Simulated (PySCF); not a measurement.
Donors bound to Al(F)3. Isolated molecules, 0 K electronic values unless said otherwise. One relaxed conformer stands for each flexible species; it need not be the lowest. Strings in code marks are SMILES.

These are B3LYP-D3(BJ)/def2-TZVP // B3LYP-D3(BJ)/def2-SVP run with PySCF values and carry that method's errors. B3LYP has the VWN-RPA correlation part, as in Gaussian. Delta-SCF ions had no search for a lower state. Excitations are Tamm–Dancoff values on a coarser integration grid. The basis has no diffuse functions, so Rydberg states are missing or too high.

```
species                                  S1 excitation (TDA) (eV)  HOMO (eV)  HOMO–LUMO gap (eV)  vertical ionisation energy (Delta-SCF) (eV)  T1 excitation (TDA) (eV)  S1 oscillator strength
---------------------------------------  ------------------------  ---------  ------------------  -------------------------------------------  ------------------------  ----------------------
adduct with NH3                                              8.21     -10.03                9.12                                        12.78                      8.14                   0.000
free base NH3 (`N`)                                             –      -7.45                8.03                                        11.03                         –                       –
adduct with H2O                                              8.07     -10.35                9.03                                        13.14                      7.99                   0.000
free base H2O (`O`)                                             –      -8.61                8.96                                        12.69                         –                       –
adduct with N(CH3)3 ([Al(F)3(N(CH3)3)])                      8.29      -9.17                9.21                                        11.33                      8.01                   0.007
free base N(CH3)3 (`CN(C)C`)                                 5.74      -5.89                6.70                                         8.29                      5.55                   0.048
adduct with O(CH3)2 ([Al(F)3(O(CH3)2)])                      8.22      -9.55                9.38                                        11.88                      7.79                   0.017
free base O(CH3)2 (`COC`)                                    7.13      -7.21                8.22                                         9.95                      6.88                   0.063
free base pyridine (`c1ccncc1`)                              4.81      -7.16                6.10                                         9.50                      4.11                   0.005
adduct with CH3CN ([Al(F)3(CH3CN)])                          7.19      -9.68                8.01                                        12.35                      6.37                   0.002
adduct with CH3OH ([Al(F)3(CH3OH)])                          8.22     -10.16                9.35                                        12.54                      7.80                   0.005
free base CH3OH (`CO`)                                       6.93      -7.65                8.32                                        10.86                      6.53                   0.000
```
